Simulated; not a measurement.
# Mg2+ (doublet): inputs that go wrong at distance Mg1–Mg2 = 10.290 Å

2 inputs are run for Mg2+ (doublet) as typed; the log has to tell whether the result can be used and what must change.

Computed with an electronic-structure code, Gaussian basis. Level: the settings change from run to run.

37 further runs of the same task are left out: 32 that didn't finish, 5 set aside as unsound or not needed.

## (1) The geometry

The geometry derives from a PBE0/def2-TZVP stationary point (not a proven minimum). One bond is set to the value named and the two fragments are kept rigid.

2 atoms, charge 1, spin multiplicity 2.

Atoms are counted from 1 here; the program's logs count them from 0.

No contacts short enough for the rule that draws bonds.

Coordinates:

```xyz
2
charge 1, multiplicity 2
Mg    0.0000    0.0000    0.0000
Mg    0.0000    0.0000   10.2900
```

## (2) Try 1

in.yaml

```yaml
crystal:
  periodic: [false, false, false]
  atoms:
    - {symbol: Mg, position_ang: [0.000000, 0.000000, 0.000000]}
    - {symbol: Mg, position_ang: [0.000000, 0.000000, 10.290000]}
basis:
  gaussian: {orbitals: aug-cc-pVDZ}
total_charge: 1
magnetization: {spin_polarized: false, initial_magnetization: 1}
correlation: {method: sc_nevpt2, electrons: outside_noble_gas, active_space: {window: {electrons: 3, orbitals: 3}, states: [{multiplicity: 2, weights: [1, 1]}], root: 5}}
```

Command:

```sh
dft run in.yaml --threads 1 --pin off --events-out ev --progress --plain --max-ram 2393MiB
```

Standard output:

```text
Error: the active space averages no state 5, counted from zero
```

Wall time 0.03 s (1 thread of Arm Neoverse V2, shared host).

**Diagnosis.** The run was refused. The root asked for lies beyond the states averaged. Cure: average more states or name a lower root.

## (3) Try 2

in.yaml

```yaml
crystal:
  periodic: [false, false, false]
  atoms:
    - {symbol: Mg, position_ang: [0.000000, 0.000000, 0.000000]}
    - {symbol: Mg, position_ang: [0.000000, 0.000000, 10.290000]}
basis:
  gaussian: {orbitals: cc-pVTZ-DK}
total_charge: 1
magnetization: {spin_polarized: false, initial_magnetization: 1}
correlation: {method: full_ci, electrons: outside_noble_gas}
accuracy: high
output: {forces: true}
```

Same command.

Standard output:

```text
Error: YAML parse error: error: line 10 column 23: unknown variant `full_ci`, expected one of mp2, rpa, ccsd, ccsd_t, bccd, bccd_t, ccsdt, ccsdt_q, ccsdt_q_b, ccsdtq, fci, sc_nevpt2, fic_nevpt4_sd, fic_mrcisd_q, fic_mrcisd_q_relaxed
  --> <input>:10:23
   |
 8 | total_charge: 1
 9 | magnetization: {spin_polarized: false, initial_magnetization: 1}
10 | correlation: {method: full_ci, electrons: outside_noble_gas}
   |                       ^ unknown variant `full_ci`, expected one of mp2, rpa, ccsd, ccsd_t, bccd, bccd_t, ccsdt, ccsdt_q, ccsdt_q_b, ccsdtq, fci, sc_nevpt2, fic_nevpt4_sd, fic_mrcisd_q, fic_mrcisd_q_relaxed
11 | accuracy: high
12 | output: {forces: true}
   |
```

Run time: 0.03 s. Hardware: 1 thread of Arm Neoverse V2, shared host.

Diagnosis: The run was refused. The method's name isn't one that the program knows. Fix: name one from the list in the message.

## (4) How the runs ended

```csv
try,level,ended,cause,time
1,"NEVPT2(3,3)/aug-cc-pVDZ",refused,the root asked for lies beyond the states averaged,0.03 s
2,'full_ci'/cc-pVTZ-DK,refused,the method's name isn't one that the program knows,0.03 s
```

2 refused.
